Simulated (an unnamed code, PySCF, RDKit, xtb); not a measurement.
# Solving B2NH2, step by step, part 2 of 2

Task: start from the formula B2NH2 (odd number of electrons), draw up candidate structures, narrow them down in stages, and characterise the one that lies lowest at 298.15 K.

xtb, the unnamed code and PySCF; isolated molecules. The steps go on from the part before.

## 13. Frequencies after a tight-binding relaxation (GFN2-xTB)

The input, start.xyz:

```xyz
5
c988
B      0.506403     0.718042    -0.602572
B     -0.575539    -0.560362    -0.358506
N     -0.839748     0.703953    -0.775585
H      1.544819     1.272297    -0.633414
H     -0.926786    -1.648110    -0.075864
```

On the command line:

```sh
xtb start.xyz --gfn 2 --ohess tight --uhf 1
```

Log, shortened:

```text
* xtb version 6.7.1
[...]
          :  # basis functions                  14          :
[...]
          :  # electrons                        13          :
[...]
          :  Hamiltonian                  GFN2-xTB          :
[...]
          :  net charge                          0          :
          :  unpaired electrons                  1          :
[...]
   *** convergence criteria satisfied after 12 iterations ***
[...]
   *** GEOMETRY OPTIMIZATION CONVERGED AFTER 12 ITERATIONS ***
[...]
   *** convergence criteria satisfied after 3 iterations ***
[...]
         ::                     SUMMARY                     ::
         :::::::::::::::::::::::::::::::::::::::::::::::::::::
         :: total energy              -6.343317495813 Eh    ::
         :: gradient norm              0.000005131777 Eh/a0 ::
         :: HOMO-LUMO gap              3.144722387238 eV    ::
         ::.................................................::
         :: SCC energy                -6.433328277766 Eh    ::
         :: -> isotropic ES            0.046312718304 Eh    ::
         :: -> anisotropic ES          0.004643538085 Eh    ::
         :: -> anisotropic XC          0.003559567371 Eh    ::
         :: -> dispersion             -0.001370966068 Eh    ::
         :: repulsion energy           0.090010781953 Eh    ::
         :: add. restraining           0.000000000000 Eh    ::
         :: total charge               0.000000000000 e     ::
         :::::::::::::::::::::::::::::::::::::::::::::::::::::
[...]
         7        1.0000           -0.3084999              -8.3947 (HOMO)
         8                         -0.1929334              -5.2500 (LUMO)
[...]
     #   Z          covCN         q      C6AA      α(0)
     1   5          2.750     0.230    17.908     7.083
     2   5          2.750     0.230    17.908     7.083
     3   7          1.681    -0.320    28.963     7.950
     4   1          0.944    -0.070     4.617     3.359
     5   1          0.944    -0.070     4.617     3.359
[...]
          | TOTAL ENERGY               -6.343317495813 Eh   |
          | TOTAL ENTHALPY             -6.312022281045 Eh   |
          | TOTAL FREE ENERGY          -6.339457720360 Eh   |
          | GRADIENT NORM               0.000005122124 Eh/α |
[...]
```

## 14. Electronic excitations (TD-CAM-B3LYP/def2-SVPD)

The input, input.xyz:

```xyz
5
B2H2N
B      0.506403     0.718042    -0.602572
B     -0.575539    -0.560362    -0.358506
N     -0.839748     0.703953    -0.775585
H      1.544819     1.272297    -0.633414
H     -0.926786    -1.648110    -0.075864
```

The input, run.py:

```python
from pyscf import gto, dft, tdscf

molecule = gto.Mole()
molecule.atom = 'input.xyz'
molecule.spin = 1
molecule.max_memory = 3100
molecule.verbose = 3
molecule.basis = 'def2-svpd'
molecule.build()

calc0 = dft.UKS(molecule)
calc0.xc = 'cam-b3lyp'
calc0 = calc0.density_fit(auxbasis='def2-universal-jkfit')
calc0.grids.level = 2
calc0.max_cycle = 100
calc0.kernel()
if not calc0.converged:
    calc0 = calc0.newton().run(calc0.mo_coeff, calc0.mo_occ)

e_tot = calc0.e_tot
print(f'total energy: {e_tot:.8f} hartree')

td = tdscf.TDA(calc0)
td.nstates = 5
td.kernel()
td.analyze()
roots = td.e * 27.211386
osc = td.oscillator_strength()
print('state   eV      nm      f')
for i, (w, f) in enumerate(zip(roots, osc), 1):
    print('%3d %9.4f %8.1f %9.5f' % (i, w, 1239.842 / w, f))
```

On the command line:

```sh
OMP_NUM_THREADS=2 python run.py
```

Log:

```text
WARN: HOMO -0.182497903954522 >= LUMO -0.182497903954524

converged SCF energy = -105.474210296614  <S^2> = 0.75256186  2S+1 = 2.0025602
total energy: -105.47421030 hartree
Excitation energies (eV)
[3.84828584 3.89939204 4.42799776 5.35756956 5.684062  ]

** Excitation energies and oscillator strengths **
state   eV      nm      f
  1    3.8483    322.2   0.00214
  2    3.8994    318.0   0.00000
  3    4.4280    280.0   0.00370
  4    5.3576    231.4   0.00631
  5    5.6841    218.1   0.03034
```

The roots found:

| excited state | energy (eV) | strength |
| --- | --- | --- |
| 1 | 3.848 | 0.0021 |
| 2 | 3.899 | 0.0000 |
| 3 | 4.428 | 0.0037 |
| 4 | 5.358 | 0.0063 |
| 5 | 5.684 | 0.0303 |

## 15. The cation at the same geometry (PBE0/def2-TZVPD)

The input, input.yaml:

```yaml
basis:
  gaussian: {orbitals: def2-TZVPD}
crystal:
  periodic: [false, false, false]
  atoms:
    - {symbol: B, position_ang: [0.506403, 0.718042, -0.602572]}
    - {symbol: B, position_ang: [-0.575539, -0.560362, -0.358506]}
    - {symbol: N, position_ang: [-0.839748, 0.703953, -0.775585]}
    - {symbol: H, position_ang: [1.544819, 1.272297, -0.633414]}
    - {symbol: H, position_ang: [-0.926786, -1.648110, -0.075864]}
total_charge: 1
hamiltonian: {xc: {name: PBE0}}
```

On the command line:

```sh
dft run input.yaml --threads 2 --pin off --max-ram 4350MiB --events-out events.jsonl --progress --plain --runs-dir runs
```

Log:

```text
Warning: RAYON_NUM_THREADS=2 ignored (pool sized by the plan → 2); use --threads N
Functional definition: PBE0
  name "PBE0"
  parameter a = 0.25
  parameter kappa = 0.804
  parameter beta = 0.06672455060314922
  exchange = (1 - a)*pbe_x(kappa = kappa, mu = beta*pi^2/3) + a*exact_x
  correlation = pbe_c(beta = beta)
611 factors; their error is unknown
mean field evaluation 1: about -2849.5536 eV, gradient 8.0e1 eV
mean field evaluation 2: about -2809.3525 eV, gradient 1.3e2 eV
mean field evaluation 4: about -2862.0013 eV, gradient 7.0e0 eV
mean field evaluation 8: about -2862.1199 eV, gradient 5.2e-2 eV
mean field evaluation 16: about -2862.1192 eV, gradient 1.0e-5 eV
mean field -2862.11920282 eV, -105.1809406895 hartree, gradient 9.9e-6 eV, S^2 0.000000; 0 other end points of the search recorded, 0 dependent functions left out
reference -2862.11922856 eV, -105.1809416353 hartree; 9, 9 occupied and 120, 120 virtual orbitals, 611 factors
Total energy: -2862.11922856 eV, -105.1809416353 hartree
```

Run time: 1.7 s. Hardware: 2 threads of Arm Neoverse N1, shared host.

Difference from the parent: 8.96 eV. Only this spin of the product was run; a higher spin can lie lower.

## 16. The anion at the same geometry (PBE0/def2-TZVPD)

input.yaml, as its differences from that of step 15:

```diff
@@ -1,3 +1,4 @@
 basis:
-  gaussian: {orbitals: def2-TZVPD}
+  gaussian:
+    orbitals: def2-TZVPD
 crystal:
@@ -10,3 +11,6 @@
     - {symbol: H, position_ang: [-0.926786, -1.648110, -0.075864]}
-total_charge: 1
-hamiltonian: {xc: {name: PBE0}}
+total_charge: -1
+hamiltonian:
+  xc: pbe0
+scf:
+  lower_state_search: "off"
```

On the command line:

```sh
dft run input.yaml --threads 2 --pin off --max-ram 4350MiB --events-out events.jsonl --progress --plain --runs-dir runs
```

Log, shortened:

```text
Warning: RAYON_NUM_THREADS=2 ignored (pool sized by the plan → 2); use --threads N
Functional definition: PBE0
  name "PBE0"
[...]
611 factors; their error is unknown
[...]
mean field -2871.79679378 eV, -105.5365855975 hartree, gradient 4.5e-6 eV, S^2 0.000000; 0 other end points of the search recorded, 0 dependent functions left out
reference -2871.79683310 eV, -105.5365870426 hartree; 10, 10 occupied and 119, 119 virtual orbitals, 611 factors
Total energy: -2871.79683310 eV, -105.5365870426 hartree
Checks for a lower state left out: stability, starts, cluster_reference, orbital_swaps, neighbouring_geometries, increment
```

Run time: 1.1 s. Hardware: 2 threads of Arm Neoverse N1, shared host.

Parent less the species with the added electron: 0.72 eV.

## 17. The quartet at the same geometry (PBE0/def2-TZVPD)

input.yaml, as its differences from that of step 16:

```diff
@@ -1,4 +1 @@
-basis:
-  gaussian:
-    orbitals: def2-TZVPD
 crystal:
@@ -11,6 +8,9 @@
     - {symbol: H, position_ang: [-0.926786, -1.648110, -0.075864]}
-total_charge: -1
+basis:
+  gaussian:
+    orbitals: def2-TZVPD
+magnetization:
+  spin_polarized: true
+  initial_magnetization: 3
 hamiltonian:
   xc: pbe0
-scf:
-  lower_state_search: "off"
```

On the command line:

```sh
dft run input.yaml --threads 2 --pin off --max-ram 4350MiB --events-out events.jsonl --progress --plain --runs-dir runs
```

Log:

```text
Warning: RAYON_NUM_THREADS=2 ignored (pool sized by the plan → 2); use --threads N
Functional definition: PBE0
  name "PBE0"
  parameter a = 0.25
  parameter kappa = 0.804
  parameter beta = 0.06672455060314922
  exchange = (1 - a)*pbe_x(kappa = kappa, mu = beta*pi^2/3) + a*exact_x
  correlation = pbe_c(beta = beta)
611 factors; their error is unknown
mean field evaluation 1: about -2862.0028 eV, gradient 2.5e1 eV
mean field evaluation 2: about -2861.5146 eV, gradient 2.7e1 eV
mean field evaluation 4: about -2864.8208 eV, gradient 1.3e0 eV
mean field evaluation 8: about -2864.8338 eV, gradient 1.7e-1 eV
mean field evaluation 16: about -2864.8339 eV, gradient 8.1e-5 eV
mean field -2864.83388523 eV, -105.2807034282 hartree, gradient 1.1e-5 eV, S^2 3.758585; 3 other end points of the search recorded, 0 dependent functions left out
reference -2864.83391923 eV, -105.2807046774 hartree; 11, 8 occupied and 118, 121 virtual orbitals, 611 factors
Total energy: -2864.83391923 eV, -105.2807046774 hartree
```

Run time: 4.5 s. Hardware: 2 threads of Arm Neoverse N1, shared host.

It lies 6.24 eV above the doublet.

## 18. Stability of the SCF solution (PBE0/def2-SVP)

The input, mol.xyz:

```xyz
5

B      0.506403     0.718042    -0.602572
B     -0.575539    -0.560362    -0.358506
N     -0.839748     0.703953    -0.775585
H      1.544819     1.272297    -0.633414
H     -0.926786    -1.648110    -0.075864
```

The input, calc.py:

```python
from pyscf import gto, dft

mol = gto.M(
    atom='mol.xyz',
    basis='def2-svp',
    spin=1,
    verbose=3,
    max_memory=3100,
)

mf = dft.UKS(mol)
mf.xc = 'pbe0'
mf = mf.density_fit(auxbasis='def2-universal-jkfit')
mf.max_cycle = 100
mf.grids.level = 3
mf.kernel()
if not mf.converged:
    mf = mf.newton().run(mf.mo_coeff, mf.mo_occ)

energy = mf.e_tot
print(f'total energy: {energy:.8f} hartree')
mo_i, mo_e, stable_i, stable_e = mf.stability(internal=True, external=True, return_status=True)
print('stable: internal', stable_i, 'external', stable_e)
```

On the command line:

```sh
OMP_NUM_THREADS=2 python calc.py
```

Log:

```text
WARN: HOMO -0.204416988293507 >= LUMO -0.204416988293507

converged SCF energy = -105.392652113812  <S^2> = 0.75221652  2S+1 = 2.0022153
total energy: -105.39265211 hartree
<class 'pyscf.df.df_jk.DFUKS'> wavefunction is stable in the internal stability analysis
<class 'pyscf.df.df_jk.DFUKS'> wavefunction is stable in the real -> complex stability analysis
<class 'pyscf.df.df_jk.DFUKS'> wavefunction has an UHF/UKS -> GHF/GKS instability
stable: internal True external False
```

The stability test raises a flag; for an open shell a flag towards a general spinor solution can be the free rotation of the spin.

## 19. What came out

What follows sums up all 2 parts.

```
                                                     quantity                                                                   value
                                       lowest structure found                                                   B1B[N]1, doublet, C2v
                                                next finalist                              [B]=NB, doublet, 14.1 kcal/mol higher in G
                    share at equilibrium, among the finalists                                                                 100.0 %
                                                       funnel  32 starts, 6 minima at GFN2-xTB, 4 screening runs, 3 relaxed, 3 ranked
harmonic wavenumbers, lowest and highest (B3LYP-D4/def2-TZVP)                                                       623 and 2770 cm⁻¹
                          rotational constants, same geometry                                               1.53, 0.7324, 0.4953 cm⁻¹
                              dipole moment (PBE0/def2-TZVPD)                                                                  1.37 D
         HOMO energy (highest over α and β) (PBE0/def2-TZVPD)                                                                -6.38 eV
          LUMO energy (lowest over α and β) (PBE0/def2-TZVPD)                                                                -2.81 eV
                   lowest excitation (TD-CAM-B3LYP/def2-SVPD)                                                     3.85 eV (f = 0.002)
                 strongest of the states computed, same level                                                     5.68 eV (f = 0.030)
           vertical ionisation energy (to the singlet cation)                                                                 8.96 eV
                                   vertical electron affinity                                                                 0.72 eV
                                vertical quartet less doublet                                                                +6.24 eV
```

**Reading.** The lowest structure found is `B1B[N]1`. The margin of 14.1 kcal/mol over the next finalist is beyond the usual error of the last level; it says nothing of structures that weren't ranked. GFN2-xTB, r2SCAN-D4/def2-SVP, B3LYP-D4/def2-TZVP, HF/def2-TZVP and MP2/def2-TZVP already put its bonding pattern lowest among the structures in one piece; HF/STO-3G favours the doublet [B]=NB. The stability test raises a flag; for an open shell a flag towards a general spinor solution can be the free rotation of the spin. Lowest found is not proven lowest: the search is finite, and each finalist counts with one conformer.
